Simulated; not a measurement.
The C1–H2 bond of CH is stretched (multiplicity 2).


Correlated levels freeze the cores.

Programs: an electronic-structure code (Gaussian basis) for Hartree–Fock, density functionals and correlated methods. Each number belongs to the level named beside it.

Energies above the point at 1.124 Å (the B3LYP-D3(BJ) bond length), FCI/cc-pVTZ (kcal/mol): 4.95 at 1.011 Å; 3.27 at 1.236 Å; 81.61 at 4.494 Å.

Question: Take the last value as the depth D of a Morse curve D(1 − e^(−a(R − R₀)))², fit a and R₀ to the two near points, and test it at 1.517 and 1.966 Å.

Answer: 
With D = 81.6, both near points (counted from the curve's value at 1.124 Å) are met by a = 1.98 Å⁻¹ and R₀ = 1.123 Å, so k = 2Da² = 639 kcal/(mol Å²). The curve then gives 23.9 and 53.7 kcal/mol; the level itself gives 24.4 and 57.1, so Morse is off by -0.5 and -3.4.

The program is an electronic-structure code.
